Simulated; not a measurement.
Final energies of [SiH2]+ in kcal/mol relative to the state "doublet", each level at its own relaxed geometry (unnamed code in def2-TZVP; correlated levels with the program's default frozen cores; the program runs unrestricted). These are local relaxations, not a global search.

The multiplicity alone is fixed; the levels may sit in different spatial states of the open shells.

CCSD(T) started from a stationary point reached with PBE0/def2-TZVP, and so inherits that basin.

The structure taken as zero, at frozen-core CCSD(T)/def2-TZVP:

```xyz
3

Si     0.0029     0.0022     0.4947
H     -0.0123    -1.2864    -0.2417
H      0.0094     1.2843    -0.2531
```
Charge +1, spin multiplicity 2.

| state | ends at CCSD(T) as | PBE | r2SCAN | B3LYP (VWN5) | PBE0 | CCSD(T) |
|---|---|---|---|---|---|---|
| quartet | bonds of the start, bent, 73°, with the ligands H···H only 1.93 Å apart (C2v) | 79.3 | 77.0 | 85.6 | 80.6 | … |
| doublet | bonds of the start, bent, 120° (C2v) | 0.0 | 0.0 | 0.0 | 0.0 | 0.0 |

Problem. Estimate the withheld CCSD(T) energies.

Solution. 
- quartet, CCSD(T): 83.0
